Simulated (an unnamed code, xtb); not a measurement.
## Relative energy of two isomers of C4H8F+

Structure I: `C[C+](C)CF`, a singlet. Structure II: `CC[C+](C)F`, a singlet. Both are isolated ions in the gas phase, relaxed with BLYP-D3(BJ)/def2-SVP; the shapes shown needn't be the lowest conformers.

I (Å):

```xyz
13

C    -0.4797   -1.3797   -1.6647
C     0.3580   -0.2979   -1.1542
C     0.1501    0.3037    0.1690
C     1.4548    0.2036   -2.0084
F     1.5518   -0.4271   -3.2127
H    -0.8838   -1.0714   -2.6620
H     0.1858   -2.2280   -1.9655
H    -1.2812   -1.7116   -0.9841
H    -0.9041    0.6684    0.2313
H     0.8556    1.1121    0.4313
H     0.1796   -0.5070    0.9370
H     1.3110    1.3096   -2.1416
H     2.4119    0.1141   -1.4271
```

II (Å):

```yaml
atoms:
  - { symbol: C, position_ang: [-1.2534, -0.4104, 0.0587] }
  - { symbol: C, position_ang: [0.2374, -0.7633, 0.0059] }
  - { symbol: C, position_ang: [0.6169, -2.1738, 0.0120] }
  - { symbol: C, position_ang: [1.9645, -2.7271, -0.1441] }
  - { symbol: F, position_ang: [-0.3321, -3.0394, 0.1731] }
  - { symbol: H, position_ang: [-1.7865, -0.8012, -0.8290] }
  - { symbol: H, position_ang: [-1.3665, 0.6885, 0.0735] }
  - { symbol: H, position_ang: [-1.7341, -0.8201, 0.9671] }
  - { symbol: H, position_ang: [0.7917, -0.3003, -0.8510] }
  - { symbol: H, position_ang: [0.8209, -0.3353, 0.8696] }
  - { symbol: H, position_ang: [2.1591, -3.4751, 0.6580] }
  - { symbol: H, position_ang: [1.9794, -3.3212, -1.0918] }
  - { symbol: H, position_ang: [2.7459, -1.9488, -0.1778] }
```

Q: Estimate which is lower in electronic energy at CCSD(T)/def2-SVP + ΔMP2/def2-TZVPP, and by roughly how much.

A: The CCSD(T)/def2-SVP + ΔMP2/def2-TZVPP calculation puts structure II lower, by 7.9 kcal/mol.

Level by level:

```
                             level              geometry  E(II) − E(I) (kcal/mol)  departure from the last row (kcal/mol)  job, with rough time for the two
                          GFN2-xTB              GFN2-xTB                      +4.2                                   +12.1                      optimisation
                         HF/STO-3G              GFN2-xTB                     −18.1                                   −10.1               single point, 0.4 s
                r2SCAN-D4/def2-SVP              GFN2-xTB                      −6.1                                    +1.9               single point, 3.6 s
              BLYP-D3(BJ)/def2-SVP  BLYP-D3(BJ)/def2-SVP                      −7.1                                    +0.8                optimisation, 58 s
                       HF/def2-SVP  BLYP-D3(BJ)/def2-SVP                      −5.0                                    +2.9           part of the CCSD(T) run
                      MP2/def2-SVP  BLYP-D3(BJ)/def2-SVP                      −9.8                                    −1.8           part of the CCSD(T) run
                  CCSD(T)/def2-SVP  BLYP-D3(BJ)/def2-SVP                      −8.9                                    −1.0                      single point
CCSD(T)/def2-SVP + ΔMP2/def2-TZVPP  BLYP-D3(BJ)/def2-SVP                      −7.9                                                        single point, 44 s
```

As drawn, both hold the same kinds of bond in the same numbers.

GFN2-xTB puts the two in the other order. The largest departure from CCSD(T)/def2-SVP + ΔMP2/def2-TZVPP is that of GFN2-xTB, 12.1 kcal/mol. The last row adds to CCSD(T) the change of the MP2 difference between the two basis sets, here +1.0 kcal/mol.

With harmonic frequencies from BLYP-D3(BJ)/def2-SVP (ideal gas, rigid rotor, one conformer each, 298.15 K, 1 atm): on the last row, ΔE + ΔZPE = −7.1 kcal/mol. A mode under 50 cm⁻¹ makes harmonic enthalpies and free energies unreliable, so none is given.

The correlated steps freeze 5 core orbitals. Codes used: unnamed code, xtb 6.7.1; the last row on 2 threads of Intel(R) Xeon(R) Processor @ 2.70GHz on a shared host.
